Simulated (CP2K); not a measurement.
# AlNH3O (SMILES [NH2][Al][OH]), step by step

Wanted: a geometry optimisation (doublet AlNH3O, MNDOD), then energy and forces (quartet AlNH3O, MNDOD), then a structure relaxation (quartet AlNH3O, MNDOD) of AlH3NO. 

Program for the calculation: CP2K 2026.2.

1 further run of the same task is left out (set aside as unsound or not needed).

## (1) The molecule

AlNH3O: 6 atoms, total charge 0, spin state doublet. As SMILES, `[NH2][Al][OH]`. The coordinates come from a PBE0-D4/def2-TZVP relaxation. This is one conformer, not always the lowest. The run starts from this shape.

Bond lengths: N1–Al2 1.769 Å, Al2–O3 1.705 Å, N1–H4 1.009 Å, N1–H5 1.006 Å, O3–H6 0.956 Å. Angles: N1–Al2–O3 116.1°, Al2–N1–H4 124.1°, Al2–N1–H5 125.0°, Al2–O3–H6 122.8°, H4–N1–H5 110.9°.

## (2) A structure relaxation at MNDOD (run 1)

run.inp reads:

```
&GLOBAL
  PROJECT run
  RUN_TYPE GEO_OPT
  PRINT_LEVEL LOW
&END GLOBAL
&FORCE_EVAL
  METHOD QUICKSTEP
  &DFT
    MULTIPLICITY 2
    SPIN_POLARIZED T
    &QS
      METHOD MNDOD
      EPS_DEFAULT 1.0E-10
      &SE
        &COULOMB
          CUTOFF [angstrom] 50
          RC_RANGE [angstrom] 0
        &END COULOMB
        &EXCHANGE
          CUTOFF [angstrom] 50
          RC_RANGE [angstrom] 0
        &END EXCHANGE
      &END SE
    &END QS
    # isolated system
    &POISSON
      PERIODIC NONE
      POISSON_SOLVER ANALYTIC
    &END POISSON
    &SCF
      SCF_GUESS ATOMIC
      EPS_SCF 1.0E-06
      MAX_SCF 80
      &DIAGONALIZATION
        ALGORITHM STANDARD
      &END DIAGONALIZATION
      &MIXING
        METHOD DIRECT_P_MIXING
        ALPHA 0.4
      &END MIXING
    &END SCF
    &PRINT
      &MOMENTS
        PERIODIC F
        REFERENCE COM
        MAX_MOMENT 1
      &END MOMENTS
      &MULLIKEN OFF
      &END MULLIKEN
      &HIRSHFELD OFF
      &END HIRSHFELD
    &END PRINT
  &END DFT
  # structure
  &SUBSYS
    # vacuum box
    &CELL
      ABC 11.4 9.5 11
      PERIODIC NONE
    &END CELL
    &COORD
      N     -0.923900     0.240200    -0.760800
      Al     0.595200     0.601300     0.070700
      O      1.194100    -0.618500     1.101200
      H     -1.434300    -0.623600    -0.657200
      H     -1.394700     0.861600    -1.396800
      H      2.005700    -0.525100     1.596800
    &END COORD
    &TOPOLOGY
      &CENTER_COORDINATES
      &END CENTER_COORDINATES
    &END TOPOLOGY
  &END SUBSYS
&END FORCE_EVAL
&MOTION
  &GEO_OPT
    OPTIMIZER BFGS
    MAX_ITER 100
    MAX_FORCE 4.5E-04
    RMS_FORCE 3.0E-04
  &END GEO_OPT
  # extra output
  &PRINT
    &TRAJECTORY
      &EACH
        GEO_OPT 1
      &END EACH
    &END TRAJECTORY
    &FORCES ON
      &EACH
        GEO_OPT 1
      &END EACH
    &END FORCES
    &RESTART OFF
    &END RESTART
    &RESTART_HISTORY OFF
    &END RESTART_HISTORY
  &END PRINT
&END MOTION
```

Command:

```bash
$ OMP_NUM_THREADS=1 cp2k.psmp -i run.inp > run.out 2>&1
```

Standard output:

```text
CP2K| version string:                                       CP2K version 2026.2
[...]
 GLOBAL| Method name                                                        CP2K
[...]
 GLOBAL| Run type                                                        GEO_OPT
[...]
                             - Atoms:                                          6
[...]
                             - Spherical basis functions:                     20
[...]
 Number of electrons:                                                          9
[...]
     1 P_Mix/Diag. 0.40E+00    0.0     0.39938750       -18.2513246335 -1.83E+01
[...]
  *** SCF run converged in    16 steps ***
[...]
 ENERGY| Total FORCE_EVAL ( QS ) energy [hartree]            -22.852987882465818
[...]
 OPT| Step number                                                              0
[...]
 OPT| Total energy [hartree]                                      -22.8529878825
[...]
 OPT| Step number                                                              7
[...]
 OPT| Total energy [hartree]                                      -22.8573848530
[...]
     9 DIIS/Diag.  0.13E-06    0.0     0.00000062       -22.8573851659 -1.59E-11
  *** SCF run converged in     9 steps ***
  Core-core repulsion energy [eV]:                            667.59735470995031
  Core Hamiltonian energy [eV]:                             -1040.08994109721789
  Two-electron integral energy [eV]:                         -498.97699063671666
  Electronic energy [eV]:                                   -1289.57843641557611
  Total energy [eV]:                                         -621.98108170562580
  Atomic reference energy [eV]:                               619.32123690368041
  Heat of formation [kcal/mol]:                               -61.33748314044682
[...]
 ENERGY| Total FORCE_EVAL ( QS ) energy [hartree]            -22.857385165869321
[...]
```

Run time: 0.48 s. Hardware: 1 thread of Arm Neoverse V1, shared host.

The path in brief:

| step | energy from the first frame kept (eV) | largest force (eV/Å) |
| --- | --- | --- |
| 1 | 0.0000 | 1.0932 |
| 2 | -0.0242 | 0.1686 |
| 3 | -0.0259 | 0.1004 |
| 4 | -0.0269 | 0.0794 |
| 5 | -0.0293 | 0.1180 |
| 6 | -0.0298 | 0.0880 |
| 7 | -0.0300 | 0.0213 |
| 8 | -0.0300 | 0.0066 |
| 9 | -0.0300 | 0.0066 |

After the run. Bond lengths: N1–Al2 1.789 Å, Al2–O3 1.769 Å, N1–H4 1.003 Å, N1–H5 1.001 Å, O3–H6 0.940 Å. Angles: N1–Al2–O3 121.9°, Al2–N1–H4 125.5°, Al2–N1–H5 124.7°, Al2–O3–H6 128.6°, H4–N1–H5 109.9°.

## (3) The quartet: energy and forces at MNDOD (run 2)

molecule.inp reads:

```
&GLOBAL
   PROJECT_NAME molecule
   RUN_TYPE ENERGY_FORCE
   PRINT_LEVEL MEDIUM
&END GLOBAL

&FORCE_EVAL
   METHOD QUICKSTEP
   &DFT
      MULTIPLICITY 4
      UKS T
      &QS
         METHOD MNDOD
         EPS_DEFAULT 1.0E-10
         &SE
            &COULOMB
               CUTOFF [angstrom] 50
               RC_RANGE [angstrom] 0
            &END COULOMB
            &EXCHANGE
               CUTOFF [angstrom] 50
               RC_RANGE [angstrom] 0
            &END EXCHANGE
         &END SE
      &END QS
      &POISSON
         PERIODIC NONE
         POISSON_SOLVER ANALYTIC
      &END POISSON
      &SCF
         SCF_GUESS ATOMIC
         EPS_SCF 1.0E-06
         MAX_SCF 80
         &DIAGONALIZATION
            ALGORITHM STANDARD
         &END DIAGONALIZATION
         &MIXING
            METHOD DIRECT_P_MIXING
            ALPHA 0.4
         &END MIXING
      &END SCF
      &PRINT
         &MOMENTS
            PERIODIC F
            REFERENCE COM
            MAX_MOMENT 1
         &END MOMENTS
         &MO ON
            ENERGIES T
            OCCUPATION_NUMBERS T
            NDIGITS 6
            &EACH
               QS_SCF 0
            &END EACH
            ADD_LAST NUMERIC
         &END MO
         &HIRSHFELD OFF
         &END HIRSHFELD
      &END PRINT
   &END DFT
   &SUBSYS
      &CELL
         ABC 11.6 9.5 11.1
         PERIODIC NONE
      &END CELL
      &COORD
         N      4.443693     4.872667     4.607133
         Al     5.978315     5.200109     5.466421
         O      6.705175     4.018136     6.563134
         H      3.904154     4.030812     4.679914
         H      3.996004     5.510456     3.978182
         H      7.500558     4.089719     7.059116
      &END COORD
      &TOPOLOGY
         &CENTER_COORDINATES
         &END CENTER_COORDINATES
      &END TOPOLOGY
   &END SUBSYS
   &PRINT
      &FORCES ON
      &END FORCES
   &END PRINT
&END FORCE_EVAL
```

Command:

```bash
$ OMP_NUM_THREADS=1 cp2k.psmp -i molecule.inp -o molecule.out
```

Standard output:

```text
CP2K| version string:                                       CP2K version 2026.2
[...]
 GLOBAL| Method name                                                        CP2K
[...]
 GLOBAL| Run type                                                   ENERGY_FORCE
[...]
                             - Atoms:                                          6
[...]
                             - Spherical basis functions:                     20
[...]
 Number of electrons:                                                         10
[...]
     1 P_Mix/Diag. 0.40E+00    0.0     0.44144496       -18.2894604550 -1.83E+01
[...]
    21 DIIS/Diag.  0.15E-06    0.0     0.00000087       -22.6838259734 -2.77E-12
  *** SCF run converged in    21 steps ***
  Core-core repulsion energy [eV]:                            667.59739261225513
  Core Hamiltonian energy [eV]:                             -1012.49785367772665
  Two-electron integral energy [eV]:                         -544.71566966544628
  Electronic energy [eV]:                                   -1284.85568851044991
  Total energy [eV]:                                         -617.25829589819466
  Atomic reference energy [eV]:                               619.32123690368041
  Heat of formation [kcal/mol]:                                47.57255350055533
[...]
 SE_DIPOLE| Moment [Debye]          0.52329863      -0.75085949       0.73792257
 SE_DIPOLE| Derivative [a.u.]       0.00000000       0.00000000       0.00000000
 ENERGY| Total FORCE_EVAL ( QS ) energy [hartree]            -22.683825973425524
[...]
```

Run time: 0.28 s. Hardware: 1 thread of Arm Neoverse V1, shared host.

## (4) The quartet: a structure relaxation at MNDOD (run 3)

job.inp reads:

```
&GLOBAL
    PROJECT_NAME job
    RUN_TYPE GEO_OPT
    PRINT_LEVEL LOW
&END GLOBAL

&MOTION
    &GEO_OPT
        OPTIMIZER BFGS
        MAX_ITER 100
        MAX_FORCE 4.5E-04
        RMS_FORCE 3.0E-04
    &END GEO_OPT
    &PRINT
        &TRAJECTORY
            &EACH
                GEO_OPT 1
            &END EACH
        &END TRAJECTORY
        &FORCES ON
            &EACH
                GEO_OPT 1
            &END EACH
        &END FORCES
        &RESTART OFF
        &END RESTART
        &RESTART_HISTORY OFF
        &END RESTART_HISTORY
    &END PRINT
&END MOTION

&FORCE_EVAL
    METHOD QS
    &DFT
        MULTIPLICITY 4
        SPIN_POLARIZED T
        &QS
            METHOD MNDOD
            EPS_DEFAULT 1.0E-10
            &SE
                &COULOMB
                    CUTOFF [angstrom] 50
                    RC_RANGE [angstrom] 0
                &END COULOMB
                &EXCHANGE
                    CUTOFF [angstrom] 50
                    RC_RANGE [angstrom] 0
                &END EXCHANGE
            &END SE
        &END QS
        &POISSON
            PERIODIC NONE
            POISSON_SOLVER ANALYTIC
        &END POISSON
        &SCF
            SCF_GUESS ATOMIC
            EPS_SCF 1.0E-06
            MAX_SCF 80
            &DIAGONALIZATION
                ALGORITHM STANDARD
            &END DIAGONALIZATION
            &MIXING
                METHOD DIRECT_P_MIXING
                ALPHA 0.4
            &END MIXING
        &END SCF
        &PRINT
            &MOMENTS
                PERIODIC F
                REFERENCE COM
                MAX_MOMENT 1
            &END MOMENTS
            &MULLIKEN OFF
            &END MULLIKEN
            &HIRSHFELD OFF
            &END HIRSHFELD
        &END PRINT
    &END DFT
    &SUBSYS
        &CELL
            ABC 11.6 9.5 11.1
            PERIODIC NONE
        &END CELL
        &COORD
            N      4.443693     4.872667     4.607133
            Al     5.978315     5.200109     5.466421
            O      6.705175     4.018136     6.563134
            H      3.904154     4.030812     4.679914
            H      3.996004     5.510456     3.978182
            H      7.500558     4.089719     7.059116
        &END COORD
        &TOPOLOGY
            &CENTER_COORDINATES
            &END CENTER_COORDINATES
        &END TOPOLOGY
    &END SUBSYS
&END FORCE_EVAL
```

Command:

```bash
$ OMP_NUM_THREADS=1 cp2k.psmp job.inp > job.out
```

Standard output:

```text
CP2K| version string:                                       CP2K version 2026.2
 CP2K| Input file name                                                   job.inp

[... 86 lines left out ...]
  Step     Update method      Time    Convergence         Total energy    Change
[... 104 lines left out ...]
 SE_DIPOLE| Derivative [a.u.]       0.00000000       0.00000000       0.00000000
[... 87 lines left out ...]
 SE_DIPOLE| Moment [Debye]          0.48902402      -0.83077925       0.75617411
[... 84 lines left out ...]
 SE_DIPOLE| Moment [a.u.]           0.38023238      -0.32336613       0.42153327
[... 157 lines left out ...]
 *  \___/     SCF run NOT converged. To continue the calculation regardless,   *
 *    |             please set the keyword IGNORE_CONVERGENCE_FAILURE.         *
[... 15 lines left out ...]
Program received signal SIGABRT: Process abort signal.

Backtrace for this error:
#0  0x4c3150a4f957 in ???
#1  0x4c3171304cac in __pthread_kill_implementation
#2  0x4c31712abfb7 in raise
#3  0x4c3171295d37 in abort
#4  0x4c3151122d83 in ???
#5  0x4c3151124297 in ???
#6  0x4c3151ff99ab in ???
#7  0x4c3152003c7b in ???
#8  0x4c3151e7555b in ???
#9  0x4c3150d04d13 in ???
#10  0x4c3150afa0cf in ???
#11  0x4c31525cf98b in ???
#12  0x4c3153292a7b in ???
#13  0x4c31525ced83 in ???
#14  0x4c31513d6f57 in ???
#15  0x4c31513d9d0b in ???
#16  0x4c3150af0db3 in ???
#17  0x4c3150aeef13 in ???
#18  0x4c3171296573 in __libc_start_call_main
#19  0x4c3171296657 in __libc_start_main_impl
#20  0x4c3150aef06f in ???
#21  0xffffffffffffffff in ???
```

Run time: 0.52 s. Hardware: 1 thread of Arm Neoverse V1, shared host.

No converged result was reached.

## (5) Summary of results

| quantity | value |
| --- | --- |
| run 1, MNDOD: total energy at the end | -22.85739 Eh |
| run 1, MNDOD: dipole moment | 0.96 D |
| run 1, MNDOD: heat of formation | -61.3 kcal/mol |
| quartet, run 2: total energy | -22.68383 Eh |
| quartet, run 2: dipole moment | 1.18 D |
| quartet, run 2: HOMO energy (highest over α and β) | -5.17 eV |
| quartet, run 2: heat of formation at this unrelaxed shape | 47.6 kcal/mol |
| quartet, run 2: largest force on an atom | 4.798 eV/Å |
| quartet, run 3 | no result (not converged) |

The optimisation (run 1, MNDOD) took 8 steps. 1 of the 3 runs did not end normally.
